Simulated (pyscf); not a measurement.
This saddle point was located with ωB97X-D3(BJ)/def2-SVP in PySCF.

```xyz
10

Si    -2.2115    -0.2691     0.9041
O     -0.9651     0.9142     0.6156
H     -2.0549    -1.2292    -0.2186
H     -3.5569     0.3570     0.8490
H     -1.9896    -0.9642     2.1976
H     -1.2684     1.5607     1.6014
F      0.6522    -0.4812    -0.6792
C      0.0026     0.6683    -0.7559
F      0.8486     1.6724    -0.7323
F     -0.7248     0.7072    -1.8595
```
Charge 0, spin multiplicity 2.

Surface: doublet, charge 0. Lowest wavenumbers (cm⁻¹): 1725i, 64, 124, 145, 258.

Name the species on either side of this saddle.

HO–SiH₃ (SMILES O[SiH3]) + F–C•(F)–F (SMILES F[C](F)F) ⇌ F–C(F)(F)–O–SiH₃ (SMILES FC(F)(F)O[SiH3]) + H• (SMILES [H]), a substitution at O read from left to right: H–O broken and C–O formed. At ωB97M-D3(BJ)/def2-TZVP it lies +1.99 eV from the left side and +1.76 eV from the right (each side as separated species at their lowest minima found). This is the saddle that the search found; another between the same sides may lie lower. The angle at the attacked O is 151°.
